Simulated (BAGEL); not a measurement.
# B3LYP/6-31G(d) (density fitting with qzvpp-jkfit, spherical functions) run of C2H2FNO (SMILES N#COCF)

What is the energy change on altering one bond length of C2H2FNO at B3LYP/6-31G* (density fitting with qzvpp-jkfit, spherical functions)? 

The calculation is run with BAGEL 1.2.2.

1 further run of the same task is left out (set aside as unsound or not needed).

## Step 1: The system as given

The species is C2H2FNO (7 atoms), meant as a singlet with charge 0. SMILES: `N#COCF`. Geometry: relaxed at PBE0-D4/def2-TZVP. This is a higher conformer, about 8 kJ/mol above the lowest found by a separate search.

Bond lengths: N1–C2 1.154 Å, C2–O3 1.284 Å, O3–C4 1.436 Å, C4–F5 1.336 Å, C4–H6 1.093 Å, C4–H7 1.093 Å. Angles: N1–C2–O3 178.9°, C2–O3–C4 114.3°, O3–C4–F5 105.4°, O3–C4–H6 109.0°, O3–C4–H7 109.0°, F5–C4–H6 110.2°, F5–C4–H7 110.2°, H6–C4–H7 112.8°.

## Step 2: The energy at B3LYP/6-31G(d) (density fitting with qzvpp-jkfit, spherical functions)

calc.json reads:

```json
{ "bagel": [

{
  "title": "molecule",
  "basis": "6-31gs.json",
  "df_basis": "qzvpp-jkfit",
  "angstrom": true,
  "geometry": [
    { "atom": "N", "xyz": [       1.845800,      -0.989600,       1.394100 ] },
    { "atom": "C", "xyz": [       1.086400,      -0.857300,       0.535600 ] },
    { "atom": "O", "xyz": [       0.249300,      -0.730400,      -0.430000 ] },
    { "atom": "C", "xyz": [      -0.589600,       0.431400,      -0.337100 ] },
    { "atom": "F", "xyz": [      -1.373100,       0.390700,      -1.418800 ] },
    { "atom": "H", "xyz": [      -1.195200,       0.361300,       0.569800 ] },
    { "atom": "H", "xyz": [       0.037700,       1.326000,      -0.359300 ] }
  ]
},

{
  "title": "ks",
  "xc_func": "b3lyp"
},

{
  "title": "print",
  "file": "orbitals.molden",
  "orbitals": true
}

]}
```

The basis set 6-31G* is read from a file made from the Basis Set Exchange's data (not shown).

Started as:

```console
BAGEL_NUM_THREADS=1 BAGEL calc.json > calc.out
```

The log of the run:

```text
* using 1 threads per process

  ===============================================================
  ===============================================================

  *** Geometry ***

  { "atom" : "N", "xyz" : [      3.488056,     -1.870073,      2.634467 ] },
  { "atom" : "C", "xyz" : [      2.052998,     -1.620062,      1.012137 ] },
  { "atom" : "O", "xyz" : [      0.471109,     -1.380256,     -0.812582 ] },
  { "atom" : "C", "xyz" : [     -1.114183,      0.815228,     -0.637027 ] },
  { "atom" : "F", "xyz" : [     -2.594783,      0.738316,     -2.681143 ] },
  { "atom" : "H", "xyz" : [     -2.258601,      0.682758,      1.076766 ] },
  { "atom" : "H", "xyz" : [      0.071243,      2.505777,     -0.678979 ] },

  Number of auxiliary basis functions:      417

  Since a DF basis is specified, we compute 2- and 3-index integrals:
    o Being stored without compression. Storage requirement is 0.018 GB

  Number of basis functions:       74
  Number of electrons      :       38

    * METHOD: MOLECULE                             0.17

  *** Kohn-Sham DFT ***

    * Removing 12596 points whose weight is below 1.00e-10
    * Grid points: 91746

  === Nuclear Repulsion ===
   158.0479698843

       - DIIS with orbital gradients will be used.

  === KS iteration (b3lyp / 6-31gs.json) ===
      0       -274.30114877          0.15849178           0.25
      1       -176.11835253          0.27540020           0.23
      2       -195.89626464          0.19007522           0.24
      3       -249.74366168          0.23205896           0.23
      4       -304.39935731          0.08755470           0.23
      5       -285.09477504          0.14807974           0.23
      6       -297.53962276          0.12572581           0.23
      7       -297.04908175          0.12263490           0.23
      8       -288.27401255          0.15169935           0.24
      9       -306.96170743          0.02420148           0.24
     10       -306.77582880          0.03401473           0.24
     11       -307.13488829          0.00932766           0.23
     12       -307.16052834          0.00218635           0.24
     13       -307.16194881          0.00102842           0.24
     14       -307.16222830          0.00051131           0.24
     15       -307.16230752          0.00003238           0.24
     16       -307.16230771          0.00002047           0.24
     17       -307.16230784          0.00000561           0.24
     18       -307.16230785          0.00000446           0.23
     19       -307.16230785          0.00000047           0.23
     20       -307.16230785          0.00000010           0.23
     21       -307.16230785          0.00000005           0.23
     22       -307.16230785          0.00000002           0.24
     23       -307.16230785          0.00000001           0.24
    * SCF iteration converged.

    * Permanent dipole moment:
           (    0.881559,    -0.786210,     0.342375) a.u.

    * METHOD: KS                                   6.05

    * METHOD: PRINT                                0.01

  ===============================================================
```

Wall time 6.6 s (1 thread of Arm Neoverse V1, shared host); peak memory 0.33 GiB.

## Step 3: The distorted shape, same level

input.json reads:

```json
{ "bagel" : [

{
  "title" : "molecule",
  "basis" : "6-31gs.json",
  "df_basis" : "qzvpp-jkfit",
  "angstrom" : "true",
  "geometry" : [
    { "atom" : "N", "xyz" : [    1.751688,   -1.123814,    1.397431 ] },
    { "atom" : "C", "xyz" : [    0.992288,   -0.991514,    0.538931 ] },
    { "atom" : "O", "xyz" : [    0.155188,   -0.864614,   -0.426669 ] },
    { "atom" : "C", "xyz" : [   -0.683712,    0.297186,   -0.333769 ] },
    { "atom" : "F", "xyz" : [   -1.467212,    0.256486,   -1.415469 ] },
    { "atom" : "H", "xyz" : [   -1.289312,    0.227086,    0.573131 ] },
    { "atom" : "H", "xyz" : [    0.037700,    1.326000,   -0.359300 ] }
  ]
},
{
  "title" : "ks",
  "xc_func" : "b3lyp"
},
{
  "title" : "print",
  "file" : "orbitals.molden",
  "orbitals" : "true"
}

]}
```

The basis set 6-31G* is read from a file made from the Basis Set Exchange's data (not shown).

Started as:

```console
BAGEL_NUM_THREADS=1 BAGEL input.json > input.out
```

The log of the run:

```text
* using 1 threads per process

  ===============================================================
  ===============================================================

  *** Geometry ***

  { "atom" : "N", "xyz" : [      3.310211,     -2.123701,      2.640762 ] },
  { "atom" : "C", "xyz" : [      1.875153,     -1.873690,      1.018432 ] },
  { "atom" : "O", "xyz" : [      0.293263,     -1.633884,     -0.806288 ] },
  { "atom" : "C", "xyz" : [     -1.292028,      0.561600,     -0.630732 ] },
  { "atom" : "F", "xyz" : [     -2.772629,      0.484688,     -2.674849 ] },
  { "atom" : "H", "xyz" : [     -2.436447,      0.429130,      1.083061 ] },
  { "atom" : "H", "xyz" : [      0.071243,      2.505777,     -0.678979 ] },

  Number of auxiliary basis functions:      417

  Since a DF basis is specified, we compute 2- and 3-index integrals:
    o Being stored without compression. Storage requirement is 0.018 GB

  Number of basis functions:       74
  Number of electrons      :       38

    * METHOD: MOLECULE                             0.17

  *** Kohn-Sham DFT ***

    * Removing 12394 points whose weight is below 1.00e-10
    * Grid points: 91948

  === Nuclear Repulsion ===
   157.3331122706

       - DIIS with orbital gradients will be used.

  === KS iteration (b3lyp / 6-31gs.json) ===
      0       -275.71514767          0.15486104           0.25
      1       -197.31714694          0.26560329           0.24
      2       -250.70924856          0.19284430           0.24
      3       -278.46377301          0.18290203           0.24
      4       -298.80362150          0.13187561           0.24
      5       -306.65769842          0.03617128           0.24
      6       -306.68939211          0.03831948           0.24
      7       -307.04853823          0.01561732           0.24
      8       -306.99470715          0.02181819           0.24
      9       -307.14516508          0.00421300           0.24
     10       -307.14869126          0.00238178           0.24
     11       -307.15056468          0.00024843           0.24
     12       -307.15058207          0.00010659           0.24
     13       -307.15058302          0.00009034           0.24
     14       -307.15058564          0.00000677           0.25
     15       -307.15058561          0.00001117           0.25
     16       -307.15058565          0.00000065           0.24
     17       -307.15058565          0.00000042           0.24
     18       -307.15058565          0.00000014           0.24
     19       -307.15058565          0.00000007           0.24
     20       -307.15058565          0.00000003           0.25
     21       -307.15058565          0.00000001           0.25
    * SCF iteration converged.

    * Permanent dipole moment:
           (    0.897409,    -0.738371,     0.338239) a.u.

    * METHOD: KS                                   5.78

    * METHOD: PRINT                                0.01

  ===============================================================
```

It took 6.3 s on 1 thread of Arm Neoverse V1, shared host; peak memory 0.33 GiB.

## Step 4: Summary of results

Level: B3LYP/6-31G* (density fitting with qzvpp-jkfit, spherical functions).

| quantity | value |
| --- | --- |
| first shape: total energy | -307.16231 Eh |
| first shape: dipole moment | 3.13 D |
| first shape: HOMO energy | -8.37 eV |
| first shape: LUMO energy | 0.95 eV |
| first shape: HOMO–LUMO gap | 9.32 eV |
| distorted shape: total energy | -307.15059 Eh |
| distorted shape: dipole moment | 3.08 D |
| distorted shape: HOMO energy | -8.38 eV |
| distorted shape: LUMO energy | 0.87 eV |
| distorted shape: HOMO–LUMO gap | 9.26 eV |
| energy change with the C4–H7 bond stretched from 1.093 to 1.257 Å | 0.319 eV |

In words: With the C4–H7 bond stretched from 1.093 to 1.257 Å the energy rises by 0.32 eV (7.4 kcal/mol). The first shape isn't relaxed at this level, so the change isn't measured from a minimum.
